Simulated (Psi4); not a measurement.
Nuclear repulsion and electron count by hand

System: CH2F2, charge -1, doublet, at the geometry of the source list (a state made from the parent by changing its charge; the spin is typed, not shown lowest) (a gas-phase anion, which may not be bound at this level). Level: Psi4 with TPSS/cc-pVDZ. Sums are taken with unrounded values, so a last digit can differ.

Coordinates (Å):

```
atom         x         y         z
----  --------  --------  --------
F1    -1.06630  -0.74440  -0.06750
C2    -0.00230   0.07460   0.00820
F3     1.10940  -0.67610  -0.08880
H4    -0.00830   0.57280   0.98710
H5    -0.03250   0.77310  -0.83900
```

**Question.** Work out the nuclear repulsion energy and the numbers of alpha and beta electrons.

**Answer.** In atomic units each pair adds Z_i Z_j / r_ij, with r in bohr (1 bohr = 0.529177 Å).
| pair | r (Å) | r (bohr) | Z_i Z_j | term (Eh) |
|---|---|---|---|---|
| F1-C2 | 1.3448 | 2.5414 | 54 | 21.2483 |
| F1-F3 | 2.1769 | 4.1137 | 81 | 19.6903 |
| F1-H4 | 1.9916 | 3.7636 | 9 | 2.3913 |
| F1-H5 | 1.9917 | 3.7637 | 9 | 2.3913 |
| C2-F3 | 1.3449 | 2.5415 | 54 | 21.2469 |
| C2-H4 | 1.0984 | 2.0757 | 6 | 2.8906 |
| C2-H5 | 1.0984 | 2.0757 | 6 | 2.8905 |
| F3-H4 | 1.9916 | 3.7636 | 9 | 2.3913 |
| F3-H5 | 1.9917 | 3.7638 | 9 | 2.3912 |
| H4-H5 | 1.8372 | 3.4718 | 1 | 0.2880 |
The sum is 77.8198 Eh; Psi4 gives 77.8198 Eh. The atomic numbers add up to 26, so at charge -1 there are 27 electrons; multiplicity 2 means 1 unpaired, so 14 alpha and 13 beta.
